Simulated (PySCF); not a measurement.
Geometries of 2 isomers of C6H8, from PySCF, PBE0-D3(BJ)/def2-SVP geometry optimisation, gas phase. One conformer each, no zero-point energy, no frequencies.

Task: Which is lower in electronic energy at this level?
A.
```xyz
14
angstrom
C      1.976   -0.373   -0.465
C      0.704   -0.334   -0.060
C     -0.184   -1.278    0.732
C     -1.343   -0.255    0.578
C     -0.398    0.642   -0.203
C     -0.518    1.837   -0.787
H      2.621   -1.226   -0.234
H      2.412    0.448   -1.041
H     -0.359   -2.254    0.252
H      0.144   -1.455    1.767
H     -2.210   -0.617    0.003
H     -1.711    0.178    1.522
H      0.325    2.299   -1.308
H     -1.461    2.390   -0.762
```
B.
```xyz
14
angstrom
C      2.892   -0.403   -0.443
C      1.685   -0.315   -0.508
C      0.240   -0.201   -0.562
C     -0.441    1.127   -0.142
C     -1.574    0.298    0.488
C     -0.626   -0.914    0.509
H      3.962   -0.484   -0.396
H     -0.109   -0.490   -1.568
H     -0.687    1.839   -0.943
H      0.159    1.644    0.621
H     -1.983    0.642    1.449
H     -2.410    0.151   -0.213
H     -1.028   -1.905    0.250
H     -0.080   -0.989    1.460
```

Result: A. That is `C1(C(=C)CC1)=C`, 17.3 kcal/mol below the other.

| SMILES | atoms numbered as above | E (Eh) | relative (kcal/mol) | relative (kJ/mol) | dipole (D) |
| --- | --- | --- | --- | --- | --- |
| C=C1CCC1=C | [CH2:1]=[C:2]1[CH2:3][CH2:4][C:5]1=[CH2:6] | -232.93874 | 0.0 | 0.0 | 0.48 |
| C#CC1CCC1 | [CH:1]#[C:2][CH:3]1[CH2:4][CH2:5][CH2:6]1 | -232.91117 | 17.3 | 72.4 | 0.80 |

As drawn, the lower has a C=C bond outside aromatic rings, which the higher lacks; the higher has a C≡C bond, which the lower lacks.

Run times: of two timed runs behind this (PBE0-D3(BJ)/def2-SVP geometry optimisation; inputs of 14 atoms), the shorter took 25 s of wall time and the longer 46 s, on one thread (processor not recorded).
